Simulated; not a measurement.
1,2-elimination from carbon

Start structure (C2H4ClF, singlet), relaxed at PBE0-D4/def2-TZVP:

```
atom    x (Å)    y (Å)    z (Å)
 Cl1  -1.8987  -0.2526   0.8225
  C2  -0.5889  -0.0572  -0.3714
  F3  -0.5540  -1.1694  -1.1582
  H4  -0.8818   0.7859  -0.9987
  C5   0.7347   0.1374   0.3049
  H6   1.5124   0.2406  -0.4551
  H7   0.7149   1.0371   0.9196
  H8   0.9614  -0.7220   0.9365
```

The step: C₂H₄ClF (CC(F)Cl) → C₂H₃F (C=CF) + HCl; bonds formed: Cl1–H8; bonds broken: Cl1–C2, C5–H8. Program: an electronic-structure code. Basis: def2-TZVPP and def2-QZVPP. Cores are frozen in the correlated methods. Extrapolation: Hartree–Fock as exp(−7.88 √X), correlation as X^−2.97. Energies below are by CCSD(T) at an estimated basis limit (MP2 extrapolated from triple and quadruple zeta, plus CCSD(T) − MP2 in triple zeta).

Question: What are the electronic barrier and the energy of the step, from the start structure to the end structure? (An estimate is asked for; the value comes from the calculation.)

Answer: By the calculation: Barrier 2.636 eV; step energy 0.878 eV (uphill); reverse barrier, their difference, 1.757 eV. Barrier and step energy count from the start structure, the reverse barrier from the end structure.

The saddle point: One imaginary mode of 1372i cm⁻¹.
| pair | start (Å) | saddle (Å) | end (Å) |
| --- | --- | --- | --- |
| Cl1–H8 | 2.90 | 1.79 | 1.29 |
| Cl1–C2 | 1.78 | 2.61 | 3.75 |
| C5–H8 | 1.09 | 1.25 | 2.30 |

Zero-point energy (harmonic, PBE0-D4): ZPE is 1.606 eV at the start and 1.415 eV at the saddle, so the barrier goes from 2.636 to 2.445 eV.

First-order rate constant out of the start structure at 498 K by transition-state theory, with harmonic vibrational free energies alone and no tunnelling: ΔA‡ = 2.423 eV, so k = (kB T/h) exp(−ΔA‡/kB T) ≈ 10^-12 s⁻¹ (an order of magnitude at best: rotation, the number of equivalent paths and anharmonicity are left out).

No T1 diagnostic of these runs exceeds 0.023.

For scale, one of the runs: CCSD(T)/def2-TZVPP, 191 basis functions, launched by `dft run in.yaml --threads 2 --pin off --events-out ev --progress --plain --max-ram 4352MiB`. Hardware: 2 CPU threads of an Arm Neoverse V1, shared host. Wall time 91 s; peak host memory 2.2 GiB.
